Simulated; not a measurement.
Reaction: C2H6S (ethanethiol, SMILES CCS) → C2H5S (SMILES C[CH]S, doublet) + H (doublet) (the C-H bond breaks)
Each species at its own B3LYP-D3(BJ)/def2-TZVP minimum, one conformer.

Quantity: bond dissociation energy (enthalpy at 298 K, B3LYP-D3(BJ) rigid-rotor harmonic-oscillator terms), in kJ/mol. Open shells are spin-unrestricted; no spin-orbit coupling. CBS(X,Y): correlation extrapolated as X^-3, Hartree-Fock from the larger set. A bracket is a step between two methods taken in the basis named. Functionals run without relativity, which enters their misses. Double hybrids freeze cores in their MP2 part. '+ core + X2C': CCSD(T) terms for core correlation (cc-pwCVTZ, 1s frozen past Ne) and scalar relativity (cc-pVTZ-DK). For partners of very few electrons the exact lower level stands in for a higher one.

CCSD(T)/CBS(cc-pV(T+d)Z,cc-pV(Q+d)Z) + [CCSDT(Q) - CCSD(T)]/cc-pV(D+d)Z + core + X2C gives 393.1 kJ/mol.

### Question
How far off this value is PBE/def2-TZVPD, in which direction, and which of these levels come nearer: B3LYP/def2-TZVPD, PBE0/def2-TZVPD, wB97M-V/def2-TZVPD, B2PLYP/def2-TZVPD, CCSD(T)/CBS(cc-pV(T+d)Z,cc-pV(Q+d)Z) + core + X2C?

### Answer
PBE gives 366.1 kJ/mol, 27.0 kJ/mol below it. Differences of the others: B3LYP/def2-TZVPD -16.9; PBE0/def2-TZVPD -22.8; wB97M-V/def2-TZVPD -4.5; B2PLYP/def2-TZVPD -14.3; CCSD(T)/CBS(cc-pV(T+d)Z,cc-pV(Q+d)Z) + core + X2C 0.5 kJ/mol. Nearer than PBE: B3LYP/def2-TZVPD, PBE0/def2-TZVPD, wB97M-V/def2-TZVPD, B2PLYP/def2-TZVPD, CCSD(T)/CBS(cc-pV(T+d)Z,cc-pV(Q+d)Z) + core + X2C.
